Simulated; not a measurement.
Input (CCSD(T)/def2-SVPD):

Input:
```yaml
crystal:
  periodic: [false, false, false]
  atoms:
    - {symbol: Li, position_ang: [-0.00000000, -0.00000000, -1.52942300]}
    - {symbol: F, position_ang: [0.00000000, 0.00000000, 0.50980767]}
basis:
  gaussian:
    orbitals: def2-SVPD
total_charge: 1
magnetization: {spin_polarized: true, initial_magnetization: 1}
correlation: {method: ccsd_t, electrons: outside_noble_gas}
output: {forces: true}
```

Output:

```
Functional definition: HF
integrals: 0.01 GiB planned
388 factors; integrals over basis functions are off by at most 3.1e-4 eV
mean field: 0.06 GiB planned
mean field evaluation 1: about -2896.4467 eV, gradient 2.8e1 eV
mean field evaluation 2: about -2896.4449 eV, gradient 2.8e1 eV
mean field evaluation 4: about -2898.8877 eV, gradient 6.6e-1 eV
mean field evaluation 8: about -2898.8873 eV, gradient 1.2e-4 eV
mean field evaluation 16: about -2895.4162 eV, gradient 2.0e1 eV
mean field evaluation 32: about -2898.4746 eV, gradient 9.6e-1 eV
mean field evaluation 64: about -2898.1992 eV, gradient 1.1e1 eV
mean field evaluation 96: about -2898.4378 eV, gradient 1.2e-1 eV
mean field -2898.88733422 eV, -106.5321445960 hartree, gradient 2.0e-6 eV, S^2 0.753707; 8 other end points of the search recorded, 0 dependent functions left out
determinant -2898.88733422 eV, -106.5321445960 hartree, with singles and doubles -2903.17831270 eV, -106.6898351468 hartree
determinant -2898.43792906 eV, -106.5156292613 hartree, with singles and doubles -2902.72509143 eV, -106.6731795722 hartree
determinant -2898.88733422 eV, -106.5321445960 hartree, with singles and doubles -2903.19838913 eV, -106.6905729420 hartree
determinant -2898.43792906 eV, -106.5156292613 hartree, with singles and doubles -2902.74477244 eV, -106.6739028362 hartree
2 core orbitals not correlated
reference -2898.88733422 eV, -106.5321445960 hartree; 4, 3 occupied and 29, 30 virtual orbitals, 388 factors
densities: 0.10 GiB planned
second order -3.98621103 eV of doubles, -0.00000000 eV of singles
coupled cluster: 0.10 GiB planned
cycle   1  -4.31105491 eV  change    1.7e-9 eV  update   2.0e-6
cycle   2  -4.31105489 eV  change    2.6e-8 eV  update   1.2e-6
cycle   3  -4.31105473 eV  change    1.5e-7 eV  update   6.7e-7
cycle   4  -4.31105474 eV  change   -7.3e-9 eV  update   1.3e-7
perturbative correction -0.05153768 eV, -0.0018939748 hartree
the calculation of the forces begins
Total energy: -2903.24992664 eV, -106.6924669104 hartree
Atom 0 at    -0.000000    -0.000000    -1.529423 Å, force    -0.000000     0.000000    -0.079163 eV/Å
Atom 1 at     0.000000     0.000000     0.509808 Å, force     0.000000    -0.000000     0.079163 eV/Å
Dipole moment:     0.000000     0.000000    -1.411502 e Å
```
